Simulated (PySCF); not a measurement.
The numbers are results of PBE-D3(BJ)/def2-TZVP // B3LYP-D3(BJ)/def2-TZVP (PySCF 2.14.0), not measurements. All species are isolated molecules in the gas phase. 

Reference species (SMILES): `FC(F)F` (neutral, multiplicity 1).

| Item | Value |
|---|---|
| dipole moment | 1.47 D |
| HOMO–LUMO gap | 10.58 eV |

Changed species: `CC(F)(F)F` (X = methyl; the reference has X = H).

### Question
Predict the effect on the dipole moment and HOMO–LUMO gap.

### Answer
the dipole moment rises by 0.73 D, to 2.20 D; the HOMO–LUMO gap decreases by 0.83 eV, to 9.75 eV.
